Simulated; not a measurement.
A nudged elastic band was laid between two geometries of CH₂NOS (6 atoms, charge -1, multiplicity 1).

Computed with RKS PBE-D4/def2-SVP.

```yaml
movable_images: 7
climbing_image: yes
spring: 5.0 eV/Å²
optimiser: quadratic models (default)
start_path: through a guess of the saddle point
force_threshold: 0.05 eV/Å
iteration_limit: 60
end_points: relaxed
```

First end point:

```xyz
6
Properties=species:S:1:pos:R:3
N -0.805 0.121 0.105
C 0.628 0.160 0.053
O 1.234 0.284 1.131
S 1.266 0.058 -1.573
H -1.135 -0.265 1.000
H -1.188 -0.358 -0.716
```

Last end point:

```xyz
6
Properties=species:S:1:pos:R:3
N -0.715 -0.377 0.144
C 0.643 0.079 0.059
O 1.223 0.340 1.127
S 1.250 0.148 -1.580
H -1.183 0.001 0.979
H -1.218 -0.192 -0.729
```

Question: What changes between the two ends?

Answer: No bond is made or broken. The height of N1 over the plane of its neighbours goes from -0.33 to 0.33 Å. The two ends are copies of one structure, up to a mirror image or an exchange of like atoms.

Question: Give the energies along the band, and the barrier.

Answer: It converged. The highest image is number 5 of 0 to 8, 1.3 kcal/mol above the ends, which have the same energy within 2 meV. A vibrational analysis at the climbing image gives one clearly imaginary mode, 441i cm⁻¹: a first-order saddle point. Limits of this set-up: an anion without diffuse functions, the dipole of an ion depends on the origin.

```
image  path coordinate (Å)  energy (kcal/mol)  height of N1 over the plane of its neighbours (Å)
    0                 0.00                0.0                                              -0.33
    1                 0.07                0.1                                              -0.27
    2                 0.13                0.5                                              -0.21
    3                 0.20                0.9                                              -0.14
    4                 0.26                1.2                                              -0.07
    5                 0.33                1.3                                               0.00
    6                 0.44                1.0                                               0.12
    7                 0.54                0.3                                               0.23
    8                 0.65                0.0                                               0.33
```

Question: What is the geometry of the highest image?

Answer: 
```xyz
6
Properties=species:S:1:pos:R:3
N -0.736 -0.124 0.117
C 0.650 0.122 0.057
O 1.250 0.314 1.131
S 1.277 0.107 -1.583
H -1.198 -0.137 1.029
H -1.243 -0.282 -0.751
```

Question: What are the harmonic wavenumbers there?

Answer: 441i, 384, 479, 556, 674, 684, 991, 1155, 1434, 1643, 3430, 3628 cm⁻¹.

Time of the run: 2 min on 1 thread of Arm Neoverse V2, with other jobs on the host, peak memory 0.13 GiB.
